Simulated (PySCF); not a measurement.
## Complexes of dinitrogen

Gas-phase complexes of dinitrogen, each in one structure from a short search with a few starts, optimised by PBE0-D3(BJ)/def2-SVPD or PBE0-D3(BJ)/def2-TZVPD; other ways of binding may lie lower. Energies in kcal/mol, CCSD(T) at its estimated basis limit, counterpoise-corrected (PySCF): interaction is complex less parts frozen as they stand in it. Contacts are written partner···dinitrogen; electrostatic, Pauli and orbital are terms of the uncorrected MP2 energy, whose rest is dispersion or correlation. The CCSD(T) estimate is Hartree-Fock/aug-cc-pVQZ, plus the MP2 correlation part extrapolated as X⁻³ from aug-cc-pVTZ and aug-cc-pVQZ, plus CCSD(T) less MP2 in aug-cc-pVDZ; noble-gas cores are frozen. It isn't the exact limit.

6 other partners are left out, for which the search missed the form known or expected to bind best.

Frequency runs check only 1 of the 4 structures; these show no clear imaginary mode. 3 further partners within 0.25 kcal/mol of a listed one are not ranked.

(1) Order these partners of dinitrogen by interaction energy, strongest first: acetylene, fluoromethane, sulfur trioxide, formic acid.

Results:

(1) sulfur trioxide (-2.5), formic acid (-2.0), fluoromethane (-0.8), acetylene (-0.5).
| partner | contact | distance (Å) | interaction | electrostatic | Pauli | orbital |
| --- | --- | --- | --- | --- | --- | --- |
| sulfur trioxide | S···N | 2.83 | -2.5 | -3.8 | 5.7 | -2.1 |
| formic acid | H···N | 2.20 | -2.0 | -2.4 | 3.1 | -1.2 |
| fluoromethane | H···N | 2.92 | -0.8 | -0.4 | 0.7 | -0.1 |
| acetylene | C···N | 3.54 | -0.5 | -0.4 | 0.7 | -0.1 |

Time and hardware: 8 timed runs behind this (inputs of 4 to 7 atoms) needed 17 s to 11 min of wall time each (median 5.2 min), on one thread of various Arm Neoverse and Intel Xeon processors. The hosts were shared with other jobs, which can slow a run.
